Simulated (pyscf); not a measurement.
**Substitution at O: H₂N–Zr(NH₂)(NH₂)–OH + H• → [H₂N–Zr(NH₂)–NH₂]• + H₂O**

Gas phase, doublet surface, charge 0. Bonds broken: Zr2–O5. Bonds formed: O5–H12. PySCF, gas phase, ωB97X-D3(BJ)/def2-SVP geometries.

Transition state (Å):

```xyz
13

N      0.3499     1.7453    -0.3997
Zr    -0.7282     0.2960     0.4977
N     -0.9293    -1.3404    -0.7053
N     -2.5911     0.8791     1.1163
O      0.7629     0.2214     1.9566
H      0.1303     2.5382    -0.9965
H      1.3025     1.8708    -0.0209
H     -1.5163    -2.1424    -0.4747
H     -0.4652    -1.5366    -1.5895
H     -3.4707     0.4564     0.8238
H     -2.8129     1.6734     1.7141
H      1.7722     0.9607     1.8531
H      1.0744    -0.4553     2.5706
```

One imaginary mode, 1845i cm⁻¹; descent along it reached the two sides named, in the forms told below.

| bond | change | reactant side (Å) | saddle | product side |
|---|---|---|---|---|
| Zr2–O5 | breaks | 1.938 | 2.087 | 2.391 |
| O5–H12 | forms | 3.3 | 1.255 | 0.979 |

Electronic energies relative to the separated reactants (kcal/mol):

```tsv
level	barrier	reaction energy	reverse barrier
ωB97X-D3(BJ)/def2-TZVP	17.9	+10.0	8.0
PBE/def2-TZVP	6.2	+4.0	2.2
r²SCAN/def2-TZVP	8.1	+4.8	3.3
B3LYP-D3(BJ)/def2-TZVP	8.9	+4.2	4.7
PBE0-D3(BJ)/def2-TZVP	10.7	+4.3	6.4
M06-2X/def2-TZVP	13.1	+3.2	10.0
ωB97M-D3(BJ)/def2-TZVP	15.4	+5.6	9.8
HF/def2-TZVP	33.9	+7.2	26.7
```

With ωB97M-D3(BJ)/def2-TZVP energies and thermal terms (ideal gas, 1 atm, RRHO with modes under 100 cm⁻¹ raised to 100, one conformer, R ln 2 for chiral ones without a mode under 150 cm⁻¹), in kcal/mol:

```json
[
 {"T (K)": "298", "ΔH‡": "15.8", "ΔG‡": "22.6", "ΔH": "+10.1", "ΔG": "+7.1"},
 {"T (K)": "600", "ΔH‡": "15.0", "ΔG‡": "30.0", "ΔH": "+8.6", "ΔG": "+4.6"},
 {"T (K)": "900", "ΔH‡": "14.5", "ΔG‡": "37.6", "ΔH": "+7.0", "ΔG": "+3.0"},
 {"T (K)": "1200", "ΔH‡": "14.1", "ΔG‡": "45.3", "ΔH": "+5.5", "ΔG": "+1.9"}
]
```

On the product side the descent ends in an adduct with a O–Zr contact (not fully relaxed), 11.6 kcal/mol under the separated species and 19.6 kcal/mol under the saddle at ωB97X-D3(BJ)/def2-TZVP. What is counted as broken (O–Zr) persists as a longer contact in the product adduct; parting that adduct is a step of its own. This saddle turned up in a search for another step; its sides and bond changes are read from the two ends of the descent. One saddle was located; it need not be the lowest between these sides. The angle at the attacked O is 120°. Open-shell species with a d-block atom are single-reference here; other states, and whether the spin sits on metal or ligand, were not checked. Elements past Kr carry the def2 core potentials, without spin-orbit coupling.
